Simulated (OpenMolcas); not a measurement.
# quartet BH2O at 6 levels

Aim: a comparison of 6 runs (U-revPBE/cc-pVTZ, UM06-2X/cc-pVTZ, UPBE/cc-pVTZ, UPBE0/cc-pVTZ, UTPSS/cc-pVTZ, ROMP2/cc-pVTZ) of quartet BH2O. 

Program for the calculation: OpenMolcas 26.06.

1 further run of the same task is left out (set aside as unsound or not needed).

## 1. The system as given

BH2O: 4 atoms, total charge 0, spin state quartet. As SMILES of the parent species, `[BH]O`. The shape is that of a PBE0-D4/def2-TZVP optimisation. That shape belongs to the parent species and isn't relaxed for this state.

Bond lengths: B1–O2 1.333 Å, B1–H3 1.201 Å, O2–H4 0.961 Å. Angles: B1–O2–H4 114.6°, O2–B1–H3 121.0°.

## 2. A single-point energy at U-revPBE/cc-pVTZ (run 1)

File test.inp:

```
* BH2O Kohn-Sham DFT
>>> EXPORT MOLCAS_PRINT=2

&GATEWAY
  BASLIB=$CurrDir
  COORD
  4
  angstrom
  B       -0.006100      -0.485500       0.388300
  O        0.119700       0.544500      -0.448600
  H       -1.064200      -1.032400       0.540300
  H        1.006100       0.913200      -0.500300
  BASIS=cc-pVTZ
  GROUP=NoSym

&SEWARD
  GRIDINPUT
  Grid=UltraFine
  End of Grid

&SCF
  UHF
  SPIN=4
  KSDFT=revPBE
  THRESHOLDS=1e-10 1e-07 1e-07 1e-05
  PRORBITALS=1 1
```

The basis set cc-pVTZ is read from a file made from the Basis Set Exchange's data (not shown).

The run is started by

```sh
$ export MOLCAS_MEM=1860
$ pymolcas test.inp > test.log
```

What it wrote:

```text
--- Start Module: gateway ---
[...]
--- Stop Module: gateway /rc=_RC_ALL_IS_WELL_ ---
--- Start Module: seward ---
[...]
      Basis functions           88
--- Stop Module: seward /rc=_RC_ALL_IS_WELL_ ---
[...]
--- Start Module: scf ---
[...]
       Convergence after  39 Iterations
[...]
::    Total KS-DFT energy                            -100.9617307617
[...]
      Total spin, S                                     1.5007669331
[...]
      Total electronic charge=   15.000000
      Total            charge=   -0.000000
[...]
      Dipole Moment (debye):
      Origin of the operator (angstrom)=    0.0616    0.1118   -0.0986
                   X=  3.1631E+00               Y=  5.6922E+00               Z= -3.8976E+00           Total=  7.5893E+00
      Quadrupole Moment (debye*angstrom):
[...]
--- Stop Module: scf /rc=_RC_ALL_IS_WELL_ ---
[...]
```

Run time: 59 s. Hardware: 1 thread of Intel Xeon Platinum 8375C at 2.90GHz (Ice Lake), shared host; peak memory 0.48 GiB.

## 3. The energy at UM06-2X/cc-pVTZ (run 2)

File coord.xyz:

```xyz
4

B     -0.006100    -0.485500     0.388300
O      0.119700     0.544500    -0.448600
H     -1.064200    -1.032400     0.540300
H      1.006100     0.913200    -0.500300
```

File test.input:

```
>>> EXPORT MOLCAS_PRINT=2

&GATEWAY
 BASLIB = $CurrDir
 COORD = coord.xyz
 BASIS = cc-pVTZ
 GROUP = NoSym

&SEWARD
 GRIDINPUT
 Grid=UltraFine
 End of Grid

&SCF
 UHF
 SPIN = 4
 KSDFT = M062X
 THRESHOLDS = 1e-10 1e-07 1e-07 1e-05
 PRORBITALS = 1 2
```

The basis set cc-pVTZ is read from a file made from the Basis Set Exchange's data (not shown).

The run is started by

```sh
$ export MOLCAS_MEM=1860
$ pymolcas test.input > test.log
```

What it wrote:

```text
--- Start Module: gateway ---
[...]
--- Stop Module: gateway /rc=_RC_ALL_IS_WELL_ ---
--- Start Module: seward ---
[...]
      Basis functions           88
--- Stop Module: seward /rc=_RC_ALL_IS_WELL_ ---
[...]
--- Start Module: scf ---
[...]
       Convergence after  30 Iterations
[...]
::    Total KS-DFT energy                            -100.9413214426
[...]
      Total spin, S                                     1.5016144039
[...]
      Total electronic charge=   15.000000
      Total            charge=   -0.000000
[...]
      Dipole Moment (debye):
      Origin of the operator (angstrom)=    0.0616    0.1118   -0.0986
                   X=  1.7260E+00               Y=  3.7370E+00               Z= -2.6637E+00           Total=  4.9030E+00
      Quadrupole Moment (debye*angstrom):
[...]
--- Stop Module: scf /rc=_RC_ALL_IS_WELL_ ---
[...]
```

Wall time 66 s (1 thread of Intel Xeon Platinum 8375C at 2.90GHz (Ice Lake), shared host); peak memory 0.48 GiB.

## 4. A single-point energy at UPBE/cc-pVTZ (run 3)

File run.input:

```
&GATEWAY
 BasLib=$CurrDir
 Coord
 4
 angstrom
 B       -0.006100      -0.485500       0.388300
 O        0.119700       0.544500      -0.448600
 H       -1.064200      -1.032400       0.540300
 H        1.006100       0.913200      -0.500300
 Basis=cc-pVTZ
 Group=NoSym

&SEWARD
 GridInput
 Grid=UltraFine
 End of Grid

&SCF
 UHF
 Spin=4
 KSDFT=PBE
 Thresholds=1e-10 1e-07 1e-07 1e-05
 PrOrbitals=0
```

The basis set cc-pVTZ is read from a file made from the Basis Set Exchange's data (not shown).

The run is started by

```sh
$ export MOLCAS_MEM=1860
$ pymolcas run.input > run.log
```

What it wrote:

```text
--- Start Module: gateway ---
[...]
--- Stop Module: gateway /rc=_RC_ALL_IS_WELL_ ---
--- Start Module: seward ---
[...]
      Basis functions           88
--- Stop Module: seward /rc=_RC_ALL_IS_WELL_ ---
[...]
--- Start Module: scf ---
[...]
       Convergence after  27 Iterations
[...]
::    Total KS-DFT energy                            -100.8682112004
[...]
      Total spin, S                                     1.5007068980
[...]
      Total electronic charge=   15.000000
      Total            charge=   -0.000000
[...]
      Dipole Moment (debye):
      Origin of the operator (angstrom)=    0.0616    0.1118   -0.0986
                   X=  3.1675E+00               Y=  5.7038E+00               Z= -3.9061E+00           Total=  7.6042E+00
      Quadrupole Moment (debye*angstrom):
[...]
--- Stop Module: scf /rc=_RC_ALL_IS_WELL_ ---
[...]
```

Wall time 43 s (1 thread of Intel Xeon Platinum 8375C at 2.90GHz (Ice Lake), shared host); peak memory 0.48 GiB.

Runs 4 to 5 aren't shown in full; the table further down has their settings and results.

## 5. A single-point energy at ROMP2/cc-pVTZ (run 6)

File mol.input:

```
&GATEWAY
 BasLib = $CurrDir
 Coord
 4
 angstrom
 B       -0.006100      -0.485500       0.388300
 O        0.119700       0.544500      -0.448600
 H       -1.064200      -1.032400       0.540300
 H        1.006100       0.913200      -0.500300
 Basis = cc-pVTZ
 Group = NoSym

&SEWARD

&SCF
 UHF
 Spin = 4
 Thresholds = 1e-10 1e-07 1e-07 1e-05
 PrOrbitals = 0

&RASSCF
 FileOrb = $Project.UnaOrb
 Spin = 4
 Nactel = 3 0 0
 Inactive = 6
 Ras2 = 3
 OutOrbitals = Canonical
 OrbListing = Nothing

&CASPT2
 IPEA = 0.0
 Frozen = 2
```

The basis set cc-pVTZ is read from a file made from the Basis Set Exchange's data (not shown).

The run is started by

```sh
$ export MOLCAS_MEM=1860
$ pymolcas mol.input > mol.log
```

What it wrote:

```text
--- Start Module: gateway ---
[...]
--- Stop Module: gateway /rc=_RC_ALL_IS_WELL_ ---
[...]
      Basis functions           88
[...]
       Convergence after  20 Iterations
[...]
::    Total SCF energy                               -100.4703819346
[...]
      Total spin, S                                     1.5011511917
[...]
--- Start Module: rasscf ---
[...]
      Number of active orbitals                  3
[...]
      Spin quantum number                      1.5
[...]
      Active orbitals                            3
[...]
      Number of CSFs                             1
[...]
      Number of root(s) required                 1
[...]
      Convergence after  9 iterations
[...]
      printout of CI-coefficients larger than  0.05 for root  1
      energy=    -100.468624
      conf/sym  111     Coeff  Weight
             1  uuu   1.00000 1.00000
      Natural orbitals and occupation numbers for root  1
      sym 1:   1.000000   1.000000   1.000000
      ************************************************************************************************************************
      *                                                    Final results                                                     *
[...]
::    RASSCF root number  1 Total energy:   -100.46862412
[...]
      Total electronic charge=   15.000000
      Total            charge=   -0.000000
[...]
      Dipole Moment (debye):
      Origin of the operator (angstrom)=    0.0616    0.1118   -0.0986
                   X= -6.0885E-01               Y= -4.2424E-01               Z=  1.7993E-01           Total=  7.6357E-01
      Quadrupole Moment (debye*angstrom):
[...]
--- Stop Module: rasscf /rc=_RC_ALL_IS_WELL_ ---
[...]
      E2 (Variational):          -0.3033427206
      Total energy:            -100.7719668369
[...]
      Reference weight:           0.92209
[...]
::    CASPT2 Root  1     Total energy:   -100.77196684
[...]
```

It took 16 s on 1 thread of Intel Xeon Platinum 8375C at 2.90GHz (Ice Lake), shared host; peak memory 0.48 GiB.

## 6. The series

```tsv
run	level	integration grid	frozen core orbitals	energy (Eh)	dipole moment (D)	HOMO energy (eV)	⟨S²⟩	wall time
1	U-revPBE/cc-pVTZ	UltraFine	–	-100.961731	7.59	-2.47	3.753	59 s
2	UM06-2X/cc-pVTZ	UltraFine	–	-100.941321	4.90	-4.35	3.756	66 s
3	UPBE/cc-pVTZ	UltraFine	–	-100.868211	7.60	-2.51	3.753	43 s
4	UPBE0/cc-pVTZ	UltraFine	–	-100.877496	2.30	-3.71	3.755	65 s
5	UTPSS/cc-pVTZ	UltraFine	–	-101.002056	4.05	-2.51	3.756	98 s
6	ROMP2/cc-pVTZ	–	2	-100.771967	–	–	–	16 s
```

## 7. What came out

| quantity | value |
| --- | --- |
| run 6: total energy | -100.77197 Eh |

What this shows: Over runs 1, 2, 3, 4, 5 the dipole moment (its size) runs from 2.30 D (UPBE0/cc-pVTZ) to 7.60 D (UPBE/cc-pVTZ). So wide a spread suggests that the runs ended on unlike SCF solutions, not only an effect of the method. Totals of different functionals can't be ranked against each other. All runs together took 5.8 min, the longest 98 s.
